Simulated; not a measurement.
Input file:

```yaml
crystal:
  periodic: [false, false, false]
  atoms:
    - {symbol: Sn, position_ang: [0.000000, -0.020202, 0.009997]}
    - {symbol: H, position_ang: [0.000000, 1.537622, -2.670149]}
    - {symbol: H, position_ang: [0.000000, 0.841642, 1.492750]}
basis:
  gaussian: {orbitals: def2-SVP}
magnetization: {spin_polarized: false, initial_magnetization: 2}
hamiltonian: {xc: {name: PBE}}
correlation: {method: full_ci, electrons: valence, diis_vectors: 2}
accuracy: high
scf: {lower_state_search: full}
output: {forces: true}
```

```sh
$ dft run in.yaml --threads 1 --pin off --events-out ev --progress --plain --max-ram 2393MiB
```

Problem. One thing in this input was set wrong on purpose, beside settings that are merely unusual. What is the gravest fault, and what does the program do?

Solution. A method name that the input doesn't accept. How the run ends: refused.
```
Error: YAML parse error: error: line 11 column 23: unknown variant `full_ci`, expected one of mp2, rpa, ccsd, ccsd_t, bccd, bccd_t, ccsdt, ccsdt_q, ccsdt_q_b, ccsdtq, fci, sc_nevpt2, fic_nevpt4_sd, fic_mrcisd_q, fic_mrcisd_q_relaxed
  --> <input>:11:23
   |
 9 | magnetization: {spin_polarized: false, initial_magnetization: 2}
10 | hamiltonian: {xc: {name: PBE}}
11 | correlation: {method: full_ci, electrons: valence, diis_vectors: 2}
   |                       ^ unknown variant `full_ci`, expected one of mp2, rpa, ccsd, ccsd_t, bccd, bccd_t, ccsdt, ccsdt_q, ccsdt_q_b, ccsdtq, fci, sc_nevpt2, fic_nevpt4_sd, fic_mrcisd_q, fic_mrcisd_q_relaxed
12 | accuracy: high
13 | scf: {lower_state_search: full}
   |
```

Timing: the CCSD(T)/def2-SVP run behind this (3 atoms in its input) lasted 0.03 s of wall time on one thread of Intel Xeon Platinum 8259CL. The host was shared, and the program was a development build.
